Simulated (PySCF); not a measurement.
# C2H5Al (AlH2(vinyl)): levels of theory compared

We compute a comparison of 3 runs (HF/6-31+G*, HF/cc-pVDZ, MP2/6-311+G*) of C2H5Al (AlH2(vinyl)). The job is set up through a Python script.

The results are computed with PySCF 2.14.0.

5 further runs of the same task are left out: 2 that didn't finish, 3 set aside as unsound or not needed.

**1. The system as given**

C2H5Al has 8 atoms, charge 0, and is taken as a singlet. As SMILES, `[H][Al]([H])[CH]=C`. The shape comes from GFN2-xTB, which is rough for such elements, and wasn't checked as a minimum.

Bond lengths: Al1–C4 1.981 Å, C4–C5 1.340 Å, Al1–H2 1.551 Å, Al1–H3 1.551 Å, C4–H6 1.097 Å, C5–H7 1.082 Å, C5–H8 1.084 Å. Angles: Al1–C4–C5 123.2°, Al1–C4–H6 122.3°, C5–C4–H6 114.5°, H2–Al1–C4 123.4°, H3–Al1–C4 123.4°, C4–C5–H7 121.7°, C4–C5–H8 123.3°, H2–Al1–H3 113.2°, H7–C5–H8 115.0°.

**2. Energy and forces at HF/6-31+G(d) (density fitting, spherical functions, ddCOSMO ethanol) (run 1)**

The input, calc.py:

```python
# AlH2(vinyl)
from pyscf import gto, scf, solvent

mol = gto.M(
    atom='''
Al
H 1 1.550732
H 1 1.550914 2 113.19933
C 1 1.981233 2 123.36331 3 -179.6175
C 4 1.339922 1 123.20194 2 92.9278
H 4 1.096792 5 114.45082 1 179.92525
H 5 1.081805 4 121.70372 6 179.98877
H 5 1.083704 7 115.03613 4 179.87134
''',
    charge=0,
    verbose=3,
    basis='6-31+g*',
    max_memory=1860,
)

hf = scf.RHF(mol)
hf = hf.density_fit()
hf = hf.ddCOSMO()
hf.with_solvent.eps = 24.852  # ethanol
hf.kernel()

e_tot = hf.e_tot
print('E(%s) = %.9f' % ('HF', e_tot))
grad = hf.nuc_grad_method().kernel()
hf.analyze()
```

On the command line:

```
$ OMP_NUM_THREADS=1 python calc.py
```

What it wrote:

```text
converged SCF energy = -320.509517067599
E(HF) = -320.509517068
--------------- ddCOSMODFRHF (+ddCOSMO) gradients ---------------
         x                y                z
0 Al     0.0058613075    -0.0014204439     0.0090929606
1 H    -0.0119704878    -0.0000754715     0.0040155545
2 H     0.0083153416     0.0001263438    -0.0093042285
3 C     0.0055132400    -0.0005569102     0.0077057524
4 C    -0.0029841155    -0.0020857341    -0.0038525080
5 H    -0.0041916077     0.0060095412    -0.0066927417
6 H     0.0014133946    -0.0010173766     0.0019892428
7 H    -0.0019570726    -0.0009799489    -0.0029540321
----------------------------------------------
**** MO energy ****
MO #1   energy= -58.4574207582565  occ= 2
MO #2   energy= -11.2336381663425  occ= 2
MO #3   energy= -11.2137262998109  occ= 2
MO #4   energy= -4.88370554459999  occ= 2
MO #5   energy= -3.19878522958226  occ= 2
MO #6   energy= -3.19577198841729  occ= 2
MO #7   energy= -3.19493297361394  occ= 2
MO #8   energy= -1.02142667710727  occ= 2
MO #9   energy= -0.766442151433631 occ= 2
MO #10  energy= -0.625521136962055 occ= 2
MO #11  energy= -0.569342316777432 occ= 2
MO #12  energy= -0.529037002436248 occ= 2
MO #13  energy= -0.431940068489909 occ= 2
MO #14  energy= -0.415430878274938 occ= 2
MO #15  energy= -0.367167133116059 occ= 2
MO #16  energy= 0.0421281455980407 occ= 0
MO #17  energy= 0.0669549687743278 occ= 0
MO #18  energy= 0.0740059693645545 occ= 0
MO #19  energy= 0.0835827408396144 occ= 0
MO #20  energy= 0.102634517231695  occ= 0
MO #21  energy= 0.103925969979854  occ= 0
MO #22  energy= 0.118451952051873  occ= 0
MO #23  energy= 0.138641789159349  occ= 0
MO #24  energy= 0.145651704767322  occ= 0
MO #25  energy= 0.158878682879448  occ= 0
MO #26  energy= 0.183812249420027  occ= 0
MO #27  energy= 0.195032785510555  occ= 0
MO #28  energy= 0.212875000765393  occ= 0
MO #29  energy= 0.21408137486002   occ= 0
MO #30  energy= 0.234951721767044  occ= 0
MO #31  energy= 0.268478685486309  occ= 0
MO #32  energy= 0.29159515461937   occ= 0
MO #33  energy= 0.340692648616183  occ= 0
MO #34  energy= 0.375538683059639  occ= 0
MO #35  energy= 0.426458362512314  occ= 0
MO #36  energy= 0.448100227481732  occ= 0
MO #37  energy= 0.45036280062922   occ= 0
MO #38  energy= 0.476071023766589  occ= 0
MO #39  energy= 0.535775776347098  occ= 0
MO #40  energy= 0.574140140062645  occ= 0
MO #41  energy= 0.659659772006916  occ= 0
MO #42  energy= 0.689912789198572  occ= 0
MO #43  energy= 0.783289813569943  occ= 0
MO #44  energy= 0.815395222214505  occ= 0
MO #45  energy= 0.846785689919964  occ= 0
MO #46  energy= 0.931259941050552  occ= 0
MO #47  energy= 0.980519613443917  occ= 0
MO #48  energy= 1.01236748942146   occ= 0
MO #49  energy= 1.0308596673839    occ= 0
MO #50  energy= 1.0673548846021    occ= 0
MO #51  energy= 1.18841505568382   occ= 0
MO #52  energy= 1.21503004702498   occ= 0
MO #53  energy= 1.25089380008311   occ= 0
MO #54  energy= 1.29275881890489   occ= 0
MO #55  energy= 1.33391731986257   occ= 0
MO #56  energy= 1.43353379209791   occ= 0
MO #57  energy= 1.4434328947772    occ= 0
MO #58  energy= 1.57119011485727   occ= 0
MO #59  energy= 1.75356369736652   occ= 0
MO #60  energy= 1.87814930058534   occ= 0
MO #61  energy= 2.1855260750386    occ= 0
MO #62  energy= 2.24078542754752   occ= 0
MO #63  energy= 2.29710705346086   occ= 0
MO #64  energy= 2.4687589761426    occ= 0
MO #65  energy= 2.65272838534944   occ= 0
MO #66  energy= 2.7211613648155    occ= 0
MO #67  energy= 3.00275080928461   occ= 0
MO #68  energy= 3.10411579533838   occ= 0
 ** Mulliken atomic charges  **
charge of    0Al =      0.69873
charge of    1H =     -0.20344
charge of    2H =     -0.20294
charge of    3C =     -0.39117
charge of    4C =     -0.19733
charge of    5H =      0.10106
charge of    6H =      0.09292
charge of    7H =      0.10216
Dipole moment(X, Y, Z, Debye): -0.43527, -0.01535, -0.65485
```

It took 10 s on 1 thread of Arm Neoverse V1, shared host; peak memory 0.3 GiB.

**3. Energy and gradient at HF/cc-pVDZ (density fitting, ddCOSMO ethanol) (run 2)**

The input, calc.py:

```python
# AlH2(vinyl)
import pyscf.grad
from pyscf import gto, solvent

molecule = gto.Mole()
molecule.atom = '''
Al
H 1 1.550732
H 1 1.550914 2 113.19933
C 1 1.981233 2 123.36331 3 -179.6175
C 4 1.339922 1 123.20194 2 92.9278
H 4 1.096792 5 114.45082 1 179.92525
H 5 1.081805 4 121.70372 6 179.98877
H 5 1.083704 7 115.03613 4 179.87134
'''
molecule.charge = 0
molecule.verbose = 3
molecule.spin = 0
molecule.symmetry = True
molecule.basis = 'cc-pvdz'
molecule.max_memory = 1860
molecule.build()

mf = molecule.RHF()
mf = mf.density_fit()
mf = mf.ddCOSMO()
mf.with_solvent.eps = 24.852  # ethanol
mf.conv_tol = 1e-08
mf.init_guess = 'mod_huckel'
mf.kernel()

etot = mf.e_tot
print('E = %.10f Eh' % etot)
grad = mf.Gradients().kernel()
mf.analyze()
```

On the command line:

```
$ OMP_NUM_THREADS=1 python calc.py
```

What it wrote:

```text
converged SCF energy = -320.526057797582
E = -320.5260577976 Eh
--------------- ddCOSMODFRHF (+ddCOSMO) gradients ---------------
         x                y                z
0 Al     0.0049090847    -0.0009873721     0.0075903841
1 H    -0.0121518221    -0.0001303681     0.0040137430
2 H     0.0083765397     0.0000873187    -0.0094694452
3 C     0.0052850802     0.0036402641     0.0068837425
4 C    -0.0048343563    -0.0069439307    -0.0062046079
5 H    -0.0027616269     0.0013637209    -0.0040048729
6 H    -0.0000430667     0.0042299931    -0.0007555874
7 H     0.0012201674    -0.0012596261     0.0019466438
----------------------------------------------
**** MO energy ****
MO #1   energy= -58.4701795713201  occ= 2
MO #2   energy= -11.2368254521514  occ= 2
MO #3   energy= -11.2140218951036  occ= 2
MO #4   energy= -4.88670422296044  occ= 2
MO #5   energy= -3.20187316973415  occ= 2
MO #6   energy= -3.1991731764118   occ= 2
MO #7   energy= -3.19869260074935  occ= 2
MO #8   energy= -1.01930958222184  occ= 2
MO #9   energy= -0.763491977511421 occ= 2
MO #10  energy= -0.621980353454194 occ= 2
MO #11  energy= -0.567014588895225 occ= 2
MO #12  energy= -0.526403135377627 occ= 2
MO #13  energy= -0.430023092800617 occ= 2
MO #14  energy= -0.412005794776299 occ= 2
MO #15  energy= -0.366183252051479 occ= 2
MO #16  energy= 0.0592033404289758 occ= 0
MO #17  energy= 0.138969127590462  occ= 0
MO #18  energy= 0.151425316946225  occ= 0
MO #19  energy= 0.178253610612493  occ= 0
MO #20  energy= 0.211595688164404  occ= 0
MO #21  energy= 0.22292751835063   occ= 0
MO #22  energy= 0.248706647265591  occ= 0
MO #23  energy= 0.298040141532775  occ= 0
MO #24  energy= 0.317014930455814  occ= 0
MO #25  energy= 0.370479338102387  occ= 0
MO #26  energy= 0.386375993392935  occ= 0
MO #27  energy= 0.414963906334429  occ= 0
MO #28  energy= 0.420417428111289  occ= 0
MO #29  energy= 0.445221314021206  occ= 0
MO #30  energy= 0.498281751668747  occ= 0
MO #31  energy= 0.534340571525753  occ= 0
MO #32  energy= 0.53995336942288   occ= 0
MO #33  energy= 0.604075458721021  occ= 0
MO #34  energy= 0.745538988290414  occ= 0
MO #35  energy= 0.764458333611201  occ= 0
MO #36  energy= 0.77270028060261   occ= 0
MO #37  energy= 0.827978386726905  occ= 0
MO #38  energy= 0.861955089296825  occ= 0
MO #39  energy= 0.913669448787901  occ= 0
MO #40  energy= 0.928180858441996  occ= 0
MO #41  energy= 0.985866661752253  occ= 0
MO #42  energy= 0.994760703391468  occ= 0
MO #43  energy= 1.03345011904316   occ= 0
MO #44  energy= 1.09129334368673   occ= 0
MO #45  energy= 1.21111351323622   occ= 0
MO #46  energy= 1.25511748231799   occ= 0
MO #47  energy= 1.28439088490118   occ= 0
MO #48  energy= 1.36620836630295   occ= 0
MO #49  energy= 1.42636749456313   occ= 0
MO #50  energy= 1.64264804062166   occ= 0
MO #51  energy= 1.69670938337829   occ= 0
MO #52  energy= 1.71930455724948   occ= 0
MO #53  energy= 1.72952305954097   occ= 0
MO #54  energy= 1.74535534906208   occ= 0
MO #55  energy= 1.77473276449418   occ= 0
MO #56  energy= 1.88381262857831   occ= 0
MO #57  energy= 1.88464760107155   occ= 0
MO #58  energy= 1.93491791424029   occ= 0
MO #59  energy= 1.98310735533048   occ= 0
MO #60  energy= 1.9915983682956    occ= 0
MO #61  energy= 2.10341579309397   occ= 0
MO #62  energy= 2.14282321496819   occ= 0
MO #63  energy= 2.15398988110222   occ= 0
MO #64  energy= 2.20999317358004   occ= 0
MO #65  energy= 2.29170048579101   occ= 0
MO #66  energy= 2.31203472171678   occ= 0
MO #67  energy= 2.48205268783621   occ= 0
MO #68  energy= 2.62573232556298   occ= 0
MO #69  energy= 2.7480714320553    occ= 0
MO #70  energy= 2.96190665608138   occ= 0
MO #71  energy= 3.11927424771004   occ= 0
 ** Mulliken atomic charges  **
charge of    0Al =      0.71241
charge of    1H =     -0.21335
charge of    2H =     -0.21278
charge of    3C =     -0.37980
charge of    4C =     -0.17857
charge of    5H =      0.09388
charge of    6H =      0.08490
charge of    7H =      0.09332
Dipole moment(X, Y, Z, Debye): -0.49997, -0.01622, -0.75333
```

Wall time 9.6 s (1 thread of Arm Neoverse V1, shared host); peak memory 0.31 GiB.

**4. A single-point energy at MP2/6-311+G(d) (density fitting with def2-universal-jkfit, Cartesian functions) (run 3)**

The input, job.py:

```python
from pyscf import gto, mp

mol = gto.M(
    atom='''
Al   0.757880   1.243210  -0.412700
H    2.305620   1.330790  -0.372710
H    0.067510   2.631930  -0.426090
C   -0.236320  -0.470400  -0.432500
C   -0.683170  -1.072300   0.678100
H   -0.464670  -1.005660  -1.362180
H   -0.522550  -0.646370   1.659470
H   -1.224290  -2.011190   0.668610
''',
    spin=0,
    basis='6-311+g*',
    cart=True,
    verbose=3,
    max_memory=1860,
)

mf = mol.RHF()
mf = mf.density_fit(auxbasis='def2-universal-jkfit')
mf.kernel()

pt = mp.MP2(mf, frozen=7).run()
etot = pt.e_tot
print(f'total energy: {etot:.8f} hartree')
```

On the command line:

```
$ OMP_NUM_THREADS=1 python job.py
```

What it wrote:

```text
converged SCF energy = -320.533993540037
E(DFRMP2) = -320.856343086517  E_corr = -0.322349546479566
E(SCS-DFRMP2) = -320.859673195286  E_corr = -0.325679655248951
total energy: -320.85634309 hartree
```

Run time: 1.4 s. Hardware: 1 thread of Arm Neoverse V1, shared host; peak memory 0.15 GiB.

**5. All runs side by side**

```tsv
run	level	SCF convergence threshold	starting guess	energy (Eh)	dipole moment (D) of the reference	HOMO energy (eV)	LUMO energy (eV)	wall time
1	HF/6-31+G* (density fitting, spherical functions, ddCOSMO ethanol)	1e-09	minao	-320.509517	0.79	-9.99	1.15	10 s
2	HF/cc-pVDZ (density fitting, ddCOSMO ethanol)	1e-08	mod_huckel	-320.526058	0.90	-9.96	1.61	9.6 s
3	MP2/6-311+G* (density fitting with def2-universal-jkfit, Cartesian functions)	1e-09	minao	-320.856343	0.71	-10.07	0.74	1.4 s
```

**6. What came out**

| quantity | value |
| --- | --- |
| run 3: total energy | -320.85634 Eh |
| run 3: dipole moment (Hartree–Fock density) | 0.71 D |
| run 3: HOMO energy (Hartree–Fock orbitals) | -10.07 eV |
| run 3: LUMO energy (Hartree–Fock orbitals) | 0.74 eV |
| run 3: HOMO–LUMO gap (Hartree–Fock orbitals) | 10.81 eV |
| run 3: correlation energy (7 core orbitals frozen) | -322.3 mEh |

All runs together took 21 s, the longest 10 s.
